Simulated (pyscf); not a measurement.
Thermochemistry of product channels of `[F][GeH2][GeH2][F]` on the singlet surface, in kcal/mol, from ωB97M-D3(BJ)/def2-TZVP energies (ideal gas, 1 atm, RRHO with modes under 100 cm⁻¹ raised to 100, one conformer, R ln 2 for chiral ones without a mode under 150 cm⁻¹). Optimised with ωB97X-D3(BJ)/def2-SVP in PySCF.

```tsv
products	ΔE	ΔH(298 K)	ΔG(298 K)	ΔG(600 K)
`[F][GeH]=[GeH][F]` + `[H][H]`	+42.8	+39.7	+30.0	+19.7
`[F][Ge][GeH2][F]` [singlet] + `[H][H]`	+27.1	+24.1	+15.2	+5.8
```

The channel to F–Ge:–GeH₂–F [singlet] + H₂ turns favourable between 298 and 1200 K (ΔG from +15.2 kcal/mol to -13.1 kcal/mol).

The minimum of F–Ge:–GeH₂–F used here is not the open chain as drawn: the fluorine of its GeH₂F group bridges to the divalent Ge.

These are energies of the channels, which say nothing of barriers. F–GeH₂–GeH₂–F lies 6.1 kcal/mol over its isomer F–GeH(F)–GeH₃ (electronic energy, ωB97M-D3(BJ)/def2-TZVP). F–GeH=GeH–F lies 11.0 kcal/mol over its isomer F–Ge(F)=GeH₂ (electronic energy, ωB97M-D3(BJ)/def2-TZVP). F–GeH=GeH–F may be a fragile minimum: a first optimisation, from another start, lost the drawn bonds. Its closed-shell reference is unstable to symmetry breaking; treat its single-reference values with care. Elements up to Kr have no core potential and no relativistic terms here.
